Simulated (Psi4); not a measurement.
**CH6Si (methylsilane) at B3LYP/pcseg-0 (sweep point 1)**

What is the vertical ionisation energy of CH6Si (methylsilane) at B3LYP/pcseg-0 (sweep point 1)? 

The calculation is run with Psi4 1.11.

## (1) Starting point

CH6Si: 8 atoms, total charge 0, spin state singlet. As SMILES, `C[SiH3]`. The coordinates come from a PBE0-D4/def2-TZVP relaxation.

Bond lengths: C1–Si2 1.871 Å, C1–H3 1.092 Å, C1–H4 1.092 Å, C1–H5 1.092 Å, Si2–H6 1.488 Å, Si2–H7 1.488 Å, Si2–H8 1.488 Å. Some angles: C1–Si2–H6 110.7°, C1–Si2–H7 110.7°, C1–Si2–H8 110.7°, Si2–C1–H3 110.8°, Si2–C1–H4 110.8°, Si2–C1–H5 110.8°, H6–Si2–H7 108.2°, H6–Si2–H8 108.2°, H7–Si2–H8 108.2°, H3–C1–H4 108.1°.

## (2) The energy at B3LYP/pcseg-0 (sweep point 1)

File input.inp:

```
memory 1600 mb

molecule geom {
  C     -0.181500     0.239740    -0.940300
  Si     0.162420    -0.214550     0.841500
  H     -1.240470     0.112510    -1.175580
  H      0.395470    -0.391420    -1.619800
  H      0.086600     1.280720    -1.133860
  H     -0.624960     0.646220     1.765390
  H      1.605560    -0.040010     1.159870
  H     -0.203110    -1.633210     1.102780
  symmetry c1
}

set reference rks
set puream true
set scf_type pk
set dft_radial_points 99
set dft_spherical_points 590

E, wfn = energy('b3lyp/pcseg-0', return_wfn=True)
```

Started as:

```bash
$ psi4 -n 1 input.inp input.out
```

input.out, cut to the lines that bear on the results:

```text
[...]
  Running in c1 symmetry.
[...]
  Nuclear repulsion =   62.848655984179004
[...]
  Multiplicity = 1
[...]
  Nalpha       = 13
  Nbeta        = 13
[...]
    Number of basis functions: 34
[...]
   @RKS iter   1:  -330.57853489680582   -2.46956e-01   1.79767e-02 ADIIS/DIIS
[...]
   @RKS iter   7:  -330.76348542008719   -4.44442e-09   3.16214e-07 DIIS
[...]
    Orbital Energies [Eh]
    ---------------------
    Doubly Occupied:
       1A    -66.083317     2A    -10.173101     3A     -5.216151
       4A     -3.655114     5A     -3.655114     6A     -3.655110
       7A     -0.710732     8A     -0.536751     9A     -0.422071
      10A     -0.422070    11A     -0.345606    12A     -0.345606
      13A     -0.341973
[...]
  @RKS Final Energy:  -330.76348542008719
   => Energetics <=
    Nuclear Repulsion Energy =             62.8486559841790040
    One-Electron Energy =                -579.6665153941759172
    Two-Electron Energy =                 209.0597608676015398
    DFT Exchange-Correlation Energy =     -23.0053868776918264
    Empirical Dispersion Energy =           0.0000000000000000
    VV10 Nonlocal Energy =                  0.0000000000000000
    Total Energy =                       -330.7634854200871928
[...]
 Multipole Moments:
 ------------------------------------------------------------------------------------
     Multipole            Electronic (a.u.)      Nuclear  (a.u.)        Total (a.u.)
 ------------------------------------------------------------------------------------
 L = 1.  Multiply by 2.5417464519 to convert [e a0] to [Debye]
 Dipole X            :          0.2311849           -0.2712066           -0.0400218
 Dipole Y            :         -0.3054306            0.3582950            0.0528645
 Dipole Z            :          1.1979579           -1.4052898           -0.2073319
 Magnitude           :                                                    0.2176762
[...]
```

Wall time 8.4 s (1 thread of Intel Xeon at 2.70GHz, shared host); peak memory 0.64 GiB.

## (3) The doublet cation at the same level

File calc.dat:

```
memory 1600 mb

molecule {
  1 2
  C     -0.181500     0.239740    -0.940300
  Si     0.162420    -0.214550     0.841500
  H     -1.240470     0.112510    -1.175580
  H      0.395470    -0.391420    -1.619800
  H      0.086600     1.280720    -1.133860
  H     -0.624960     0.646220     1.765390
  H      1.605560    -0.040010     1.159870
  H     -0.203110    -1.633210     1.102780
  units angstrom
  symmetry c1
}

set {
  basis pcseg-0
  reference uks
  puream true
  scf_type pk
  dft_radial_points 99
  dft_spherical_points 590
  maxiter 100
}

energy_value, wavefunction = energy('b3lyp', return_wfn=True)
```

Started as:

```bash
$ psi4 -n 1 calc.dat calc.out
```

calc.out, cut to the lines that bear on the results:

```text
[...]
  Running in c1 symmetry.
[...]
  Nuclear repulsion =   62.848655984179004
[...]
  Multiplicity = 2
[...]
  Nalpha       = 13
  Nbeta        = 12
[...]
    Number of basis functions: 34
[...]
   @UKS iter   1:  -330.13376042105722    1.97819e-01   1.74414e-02 DIIS/ADIIS
[...]
   @UKS iter  16:  -330.32483841548054   -5.91064e-09   1.73618e-07 DIIS
[...]
   @S^2 Observed:                7.548244694E-01
[...]
    Orbital Energies [Eh]
    ---------------------
    Alpha Occupied:
       1A    -66.370086     2A    -10.449499     3A     -5.503143
       4A     -3.947498     5A     -3.940009     6A     -3.939658
       7A     -0.984475     8A     -0.809939     9A     -0.682817
      10A     -0.679726    11A     -0.625810    12A     -0.613640
      13A     -0.605093
    Alpha Virtual:
      14A     -0.189991    15A     -0.165171    16A     -0.164660
      17A     -0.132258    18A     -0.090453    19A     -0.067354
      20A     -0.064403    21A      0.073187    22A      0.277106
      23A      0.278355    24A      0.323983    25A      0.456784
[...]
  @UKS Final Energy:  -330.32483841548054
   => Energetics <=
    Nuclear Repulsion Energy =             62.8486559841790040
    One-Electron Energy =                -572.5606878547746419
    Two-Electron Energy =                 202.1225228574072048
    DFT Exchange-Correlation Energy =     -22.7353294022921233
    Empirical Dispersion Energy =           0.0000000000000000
    VV10 Nonlocal Energy =                  0.0000000000000000
    Total Energy =                       -330.3248384154805422
[...]
 Multipole Moments:
 ------------------------------------------------------------------------------------
     Multipole            Electronic (a.u.)      Nuclear  (a.u.)        Total (a.u.)
 ------------------------------------------------------------------------------------
 L = 1.  Multiply by 2.5417464519 to convert [e a0] to [Debye]
 Dipole X            :          0.2040159           -0.2712066           -0.0671907
 Dipole Y            :         -0.3483369            0.3582950            0.0099582
 Dipole Z            :          1.3282951           -1.4052898           -0.0769947
 Magnitude           :                                                    0.1026739
[...]
```

Wall time 22 s (1 thread of Intel Xeon at 2.70GHz, shared host); peak memory 0.64 GiB.

## (4) Results

At B3LYP/pcseg-0 (sweep point 1):

```
                                          quantity          value
                       singlet CH6Si: total energy  -330.76349 Eh
                      singlet CH6Si: dipole moment         0.55 D
                        singlet CH6Si: HOMO energy       -9.31 eV
                        singlet CH6Si: LUMO energy        1.15 eV
                      singlet CH6Si: HOMO–LUMO gap       10.45 eV
                      doublet cation: total energy  -330.32484 Eh
doublet cation: HOMO energy (highest over α and β)      -15.97 eV
 doublet cation: LUMO energy (lowest over α and β)      -14.52 eV
                              doublet cation: ⟨S²⟩          0.755
vertical ionisation energy (to the doublet cation)      11.936 eV
```

**Reading.** The vertical ionisation energy comes to 11.94 eV (1152 kJ/mol). The negative HOMO energy of the first species, 9.31 eV, lies 2.63 eV below that difference.
